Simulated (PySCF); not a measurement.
Molecule: SMILES COC1C=C1, C4H6O.

Molfile (atoms numbered from 1):
```
C4H6O
     RDKit          3D

 11 11  0  0  0  0  0  0  0  0999 V2000
    1.6879    0.0587   -0.4076 C   0  0  0  0  0  0  0  0  0  0  0  0
    0.6537   -0.7287    0.0981 O   0  0  0  0  0  0  0  0  0  0  0  0
   -0.6049   -0.3252   -0.3349 C   0  0  0  0  0  0  0  0  0  0  0  0
   -1.7531   -0.5522    0.5601 C   0  0  0  0  0  0  0  0  0  0  0  0
   -1.3794    0.6908    0.4310 C   0  0  0  0  0  0  0  0  0  0  0  0
    1.7004    0.0712   -1.5157 H   0  0  0  0  0  0  0  0  0  0  0  0
    1.6221    1.1090   -0.0598 H   0  0  0  0  0  0  0  0  0  0  0  0
    2.6398   -0.3643   -0.0565 H   0  0  0  0  0  0  0  0  0  0  0  0
   -0.7056   -0.4025   -1.4337 H   0  0  0  0  0  0  0  0  0  0  0  0
   -2.4086   -1.2938    1.0117 H   0  0  0  0  0  0  0  0  0  0  0  0
   -1.5073    1.7364    0.7022 H   0  0  0  0  0  0  0  0  0  0  0  0
  1  2  1  0
  2  3  1  0
  3  4  1  0
  4  5  2  0
  5  3  1  0
  1  6  1  0
  1  7  1  0
  1  8  1  0
  3  9  1  0
  4 10  1  0
  5 11  1  0
M  END
```

Geometry PBE0-D3(BJ)/def2-SVP throughout; GIAO in PySCF 2.14, gas phase, one conformer, non-relativistic; equivalent atoms averaged; functional PBE0.

For orientation, def2-SVP gives these shifts δ (against TMS, H2O at the same level): C4/C5 121.8, C1 51.7, C3 50.7, O2 47.9, H10/H11 7.62, H6/H7/H8 2.96, H9 3.35 ppm.

A run gave: C4/C5 132.9, C1 56.5, C3 55.3, O2 53.9, H10/H11 7.87, H6/H7/H8 3.22, H9 3.70 ppm (shifts δ (against TMS, H2O at the same level)).

Which basis set was used in that run?
A. 6-31G
B. pcSseg-2
C. pcSseg-0
D. STO-3G

## Answers

B. O2 tells them apart best: pcSseg-2 gives 53.9, pcSseg-0 gives 34.7, STO-3G gives -21.2, 6-31G gives 31.4 ppm.

Wall time of the runs with 11 atoms in the input: PBE0/STO-3G NMR shielding, 1.9 s; PBE0/pcSseg-0 NMR shielding, 3.3 s; PBE0/6-31G NMR shielding, 4 s; PBE0/def2-SVP NMR shielding, 6.4 s; PBE0/pcSseg-2 NMR shielding, 24 s. They ran on one thread (processor not recorded). The times give a sense of scale, and aren't a controlled comparison.
